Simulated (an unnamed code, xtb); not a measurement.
**Isomers of CH6FN2+ in order of energy**

3 gas-phase structures of CH6FN2+, found in a search over its isomers (lower ones may exist). Each was relaxed with GFN2-xTB; where two conformers were screened, the lower at r2SCAN-D4/def2-SVP is listed:

A. `N[C@H]([NH3+])F`, a singlet
B. `N[NH2+]CF`, a singlet
C. `[NH3+]NCF`, a singlet

Question: Estimate their order in r2SCAN-D4/def2-SVP energy at these geometries, lowest first.

Answer: Calculated order at r2SCAN-D4/def2-SVP: A (0.0), C (35.7), B (40.8) kcal/mol.

Energies above the lowest of each column, in kcal/mol; the last columns are at B3LYP-D3(BJ)/def2-SVP geometries and were run for some of them only (a dash: not run or not comparable):

```csv
structure,GFN2-xTB,HF/STO-3G,r2SCAN-D4/def2-SVP,B3LYP-D3(BJ)/def2-SVP,CCSD(T)/def2-TZVP
A,0.0,0.0,0.0,0.0,0.0
C,23.0,26.5,35.7,33.8,33.0
B,29.6,29.2,40.8,–,–
```

Every level run on A puts it lowest or level with the lowest. Some further structures that were screened fall inside this span and aren't listed. Flexible structures stand in one conformer each, not always the lowest. Frequencies (B3LYP-D3(BJ)/def2-SVP) were run for A, C alone.

Programs: unnamed code, xtb 6.7.1.

Wall-clock times with 10 atoms in the input: unnamed code (12 runs), 0.12 to 73 s each. They ran on 2 threads of Arm Neoverse V1. The times give a sense of scale. The hosts were shared, and the unnamed code was a development build.
